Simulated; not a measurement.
Born–Oppenheimer molecular dynamics of ClH₄NSi (7 atoms, charge 0, multiplicity 1). It starts from a relaxed structure.

These are results of RKS CAM-B3LYP-D4/STO-3G, not measurements.

```json
{"ensemble": "NVT, Langevin thermostat", "time step": "0.5 fs", "steps asked": "150", "set temperature": "700 K", "friction": "0.05 /fs", "seed": "568148"}
```

Frames 2.5 fs apart, positions in Å.

Velocities at 30 fs (Å/ps):

```
Si -3.52 2.21 -13.18
N -4.48 4.94 -5.88
H -14.37 12.37 -1.74
H 21.72 -35.23 -16.19
H -26.14 12.09 4.93
H 35.26 -11.19 12.70
Cl -3.33 5.65 2.82
```

```xyz
7
Properties=species:S:1:pos:R:3 time_fs=30 energy_less_start_eV=0.515 T=747
Si -0.037 0.144 -0.162
N -0.057 0.327 1.610
H -1.009 0.456 1.875
H 0.442 -0.541 2.045
H 1.403 0.497 -0.581
H -1.007 1.041 -0.774
Cl -0.681 -1.776 -0.661
7
Properties=species:S:1:pos:R:3 time_fs=32.5 energy_less_start_eV=0.448 T=685
Si -0.046 0.148 -0.191
N -0.064 0.338 1.589
H -1.065 0.469 1.916
H 0.430 -0.561 2.010
H 1.292 0.503 -0.576
H -0.941 1.030 -0.758
Cl -0.691 -1.761 -0.654
7
Properties=species:S:1:pos:R:3 time_fs=35 energy_less_start_eV=0.438 T=655
Si -0.059 0.159 -0.210
N -0.078 0.338 1.559
H -1.079 0.428 1.960
H 0.298 -0.464 1.987
H 1.215 0.458 -0.575
H -0.942 1.099 -0.794
Cl -0.697 -1.754 -0.652
7
Properties=species:S:1:pos:R:3 time_fs=37.5 energy_less_start_eV=0.262 T=710
Si -0.071 0.166 -0.221
N -0.105 0.341 1.523
H -1.028 0.428 1.955
H 0.230 -0.502 2.039
H 1.270 0.416 -0.634
H -0.970 1.166 -0.880
Cl -0.703 -1.756 -0.648
7
Properties=species:S:1:pos:R:3 time_fs=40 energy_less_start_eV=0.443 T=491
Si -0.083 0.176 -0.231
N -0.125 0.348 1.486
H -1.032 0.469 1.919
H 0.235 -0.548 2.076
H 1.321 0.360 -0.683
H -0.979 1.167 -0.917
Cl -0.705 -1.762 -0.641
7
Properties=species:S:1:pos:R:3 time_fs=42.5 energy_less_start_eV=0.286 T=511
Si -0.098 0.198 -0.236
N -0.132 0.345 1.460
H -1.130 0.517 1.891
H 0.196 -0.465 2.012
H 1.333 0.330 -0.679
H -0.970 1.111 -0.918
Cl -0.705 -1.771 -0.639
7
Properties=species:S:1:pos:R:3 time_fs=45 energy_less_start_eV=0.267 T=459
Si -0.113 0.214 -0.244
N -0.147 0.352 1.445
H -1.125 0.549 1.819
H 0.209 -0.431 1.931
H 1.280 0.345 -0.648
H -0.978 1.082 -0.924
Cl -0.707 -1.781 -0.641
7
Properties=species:S:1:pos:R:3 time_fs=47.5 energy_less_start_eV=0.487 T=840
Si -0.119 0.232 -0.251
N -0.174 0.372 1.432
H -1.069 0.566 1.770
H 0.269 -0.501 1.956
H 1.198 0.349 -0.613
H -1.023 1.087 -0.977
Cl -0.710 -1.797 -0.644
7
Properties=species:S:1:pos:R:3 time_fs=50 energy_less_start_eV=0.535 T=853
Si -0.128 0.246 -0.258
N -0.198 0.395 1.423
H -1.143 0.626 1.805
H 0.277 -0.471 1.960
H 1.175 0.363 -0.580
H -1.037 1.078 -1.050
Cl -0.719 -1.813 -0.652
7
Properties=species:S:1:pos:R:3 time_fs=52.5 energy_less_start_eV=0.494 T=757
Si -0.136 0.248 -0.265
N -0.220 0.409 1.439
H -1.192 0.696 1.871
H 0.198 -0.302 1.935
H 1.289 0.382 -0.598
H -0.992 1.035 -1.117
Cl -0.729 -1.823 -0.664
7
Properties=species:S:1:pos:R:3 time_fs=55 energy_less_start_eV=0.339 T=912
Si -0.146 0.234 -0.267
N -0.246 0.437 1.448
H -1.141 0.701 1.872
H 0.194 -0.288 2.036
H 1.345 0.355 -0.649
H -0.958 0.993 -1.145
Cl -0.736 -1.832 -0.670
7
Properties=species:S:1:pos:R:3 time_fs=57.5 energy_less_start_eV=0.413 T=661
Si -0.149 0.207 -0.271
N -0.272 0.467 1.458
H -1.154 0.692 1.888
H 0.178 -0.307 2.147
H 1.268 0.284 -0.683
H -0.959 0.997 -1.167
Cl -0.741 -1.837 -0.677
```

Of the whole run (75 fs, mean temperature of the second half 707 K): A run of 0.075 ps of so small a system gives no equilibrium averages. Limits of this set-up: minimal basis.

Run time: 2.9 min on 1 thread of Arm Neoverse V1, on a shared host, peak memory 0.086 GiB.
